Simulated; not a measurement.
`CC(O)C#N` + NH₃ → `CC(N)O` + `C#N` at 298.15 K and 1 bar (substitution at a C–C bond).

Computed with an electronic-structure code on PBE0-D4/def2-TZVP structures; ΔE is electronic, products minus reactants. CCSD(T)/CBS is the MP2 limit (def2-TZVPP, def2-QZVPP) plus CCSD(T) − MP2 in def2-TZVPP, frozen cores. This one scheme is used for every species. Each species was taken in one conformer, which may not be the lowest.

```csv
species,CCSD(T)/CBS energy (Eh),H − E (kJ/mol),S (J/(mol·K))
`CC(O)C#N`,-247.01644,225.0,309.1
NH₃,-56.50880,100.5,192.4
`CC(N)O`,-210.19453,272.8,294.4
`C#N`,-93.32098,52.4,201.2
```

H − E and S are ideal-gas, rigid-rotor, harmonic terms from PBE0-D4/def2-TZVP, for one conformer and one mirror image of each species. 1 Eh = 2625.50 kJ/mol, R = 8.31446 J/(mol·K).

Q: By hand: ΔE, ΔH, ΔS and ΔG.

A: ΔE = (-210.19453) + (-93.32098) − (-247.01644) − (-56.50880) = 0.00973 Eh = 25.5 kJ/mol. Δ(H − E) = 272.8 + 52.4 − 225.0 − 100.5 = -0.3, so ΔH = 25.2 kJ/mol. ΔS = 294.4 + 201.2 − 309.1 − 192.4 = -5.9 J/(mol·K). ΔG = 25.2 − 298.15 × (-5.9)/1000 = 27.0 kJ/mol.

Q: By hand: the equilibrium constant, and the temperature at which ΔG would vanish if ΔH and ΔS stayed fixed.

A: log₁₀ K = −ΔG/(RT ln 10) = -4.7. ΔH and −TΔS have one sign here, so there is no such temperature. One of them is within its doubt of zero, so this could turn.

The number of gas molecules stays the same, so ΔS is small and ΔH decides. A doubt of 5 kJ/mol in ΔE shifts log₁₀ K by 0.9 here. Other conformers and mirror images would add mixing entropy, several J/(mol·K) or more a flexible species. These are equilibria of isolated gas molecules and say nothing of rates. Largest T1 diagnostic: 0.014 (customary marks: 0.02 for closed shells, 0.045 for open ones).

Wall times of runs on species here (3 to 11 atoms): PBE0-D4/def2-TZVPP single point (4 runs), 0.3 to 3.4 s each; CCSD(T)/def2-QZVPP single point (2 runs), 3.6 to 10 s each; PBE0-D4/def2-TZVP relaxation (4 runs), 1.3 to 33 s each; MP2/def2-QZVPP single point (2 runs), 27 to 30 s each; PBE0-D4/def2-TZVP vibrational analysis (4 runs), 3.6 s to 3 min each; CCSD(T)/def2-TZVPP single point (4 runs), 0.6 s to 2.7 min each. They ran on 2 threads of various AMD EPYC and Arm Neoverse processors (where recorded). Some hosts were shared, and the program was a development build.
